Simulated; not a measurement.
The input, for the program:

```yaml
crystal:
  periodic: [false, false, false]
  atoms:
    - {symbol: In, position_ang: [-0.013623, 0.000000, 0.000000]}
    - {symbol: H, position_ang: [0.775923, 0.000000, -1.466347]}
    - {symbol: H, position_ang: [0.775923, 0.000000, 1.466347]}
basis:
  gaussian: {orbitals: def2-mTZVP}
total_charge: 1
magnetization: {spin_polarized: false}
hamiltonian: {pseudopotentials: {relativity: scalar}}
correlation: {method: ccsd_t, frozen_orbitals: {In: 20}}
```

```sh
$ dft run in.yaml --threads 1 --pin off --events-out ev --progress --plain --max-ram 2393MiB
```

Problem. How does this run end?

Solution. Refused. The input was made wrong on purpose (wrong frozen-orbital counts), so the run isn't a sound calculation of what was asked.
```
Error: "frozen_orbitals" has no count for H
```

The CCSD(T)/def2-mTZVP run behind this (3 atoms in its input) lasted 0.06 s of wall time on one thread of AMD EPYC 9R45. The host was shared, and the program was a development build.
